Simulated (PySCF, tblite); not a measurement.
# Complex of boron trichloride and formaldehyde

A gas-phase complex of boron trichloride and formaldehyde; neutral, singlet. The structure comes from a short search (6 tight-binding starts) and was relaxed by PBE0-D3(BJ)/def2-SVPD; another way of binding may lie lower. Frequencies by PBE0-D3(BJ)/def2-SVPD show no clear imaginary mode.

Parts: 1 = boron trichloride (ClB(Cl)Cl), atoms 1–4; 2 = formaldehyde (C=O), atoms 5–8.

Coordinates in Å:
```
Cl1     1.483    0.366   -1.105
B2      0.585    0.143    0.449
Cl3    -0.181   -1.479    0.684
Cl4    -0.517    1.543    0.864
C5      1.900    0.893    2.489
O6      1.784    0.124    1.549
H7      1.155    1.691    2.650
H8      2.761    0.757    3.160
```

```csv
contact,kind (by geometry),distance (Å),angle (°)
B2···O6,bond,1.627,-
```

The parts are joined by the bond B2–O6, so these are energies of forming such bonds; deforming the relaxed parts to their shape in the adduct costs 19.3 kcal/mol, which the interaction energies leave out.

Interaction energies are complex less parts, with the parts frozen as they stand in it; counterpoise-corrected, in kcal/mol (PySCF).

Question: How strongly do the parts interact, level by level?

Answer: 
```
                 level  interaction  superposition error removed
wB97M-D3(BJ)/def2-SVPD       -27.49                        -1.88
 PBE0-D3(BJ)/def2-SVPD       -28.93                        -2.03
```

Question: What holds them together? Decompose the wB97M-D3(BJ)/def2-SVPD energy: frozen parts, their antisymmetrised product, then relaxation.

Answer: electrostatic -83.0, Pauli repulsion +136.9, orbital relaxation -80.4, dispersion correction -2.9 kcal/mol, which sum to the value before the counterpoise correction; the Pauli term holds the exchange-correlation of the frozen density too. Of the attraction, 50 % is electrostatic, 48 % is orbital relaxation, 2 % is dispersion correction.

The parts were also relaxed and run alone, at the levels used for the complex: shieldings by PBE0/pcSseg-2; core levels by delta-SCF with SCAN, pcX-2 on the ionised atom and pcseg-1 elsewhere, spin-free X2C (2p3/2 is the spin-free 2p value less a third of a first-order spin-orbit splitting).

Question: What does binding change?

Answer: 
```json
{"property": "shielding of B2 (ppm)", "alone": "46.2", "in the complex": "80.2", "change": "+34.0"}
{"property": "shielding of O6 (ppm)", "alone": "-448.9", "in the complex": "-259.1", "change": "+189.8"}
{"property": "Cl1 2p3/2 core level (eV)", "alone": "207.10", "in the complex": "205.70", "change": "-1.39"}
{"property": "B2 1s core level (eV)", "alone": "199.89", "in the complex": "199.34", "change": "-0.55"}
```

The core-hole state of B2 is spin-contaminated (⟨S²⟩ 0.81 against 0.75 for a pure doublet), so that value and differences from it are less sure.

Question: What are the binding energy from relaxed parts (wB97M-D3(BJ)/def2-SVPD), and ΔH and ΔG of association at 298.15 K and 1 atm?

Answer: -8.23 kcal/mol, -5.67 with zero-point energy; ΔH -6.3 and ΔG +4.5 kcal/mol, from harmonic vibrations by PBE0-D3(BJ)/def2-SVPD with low modes damped.
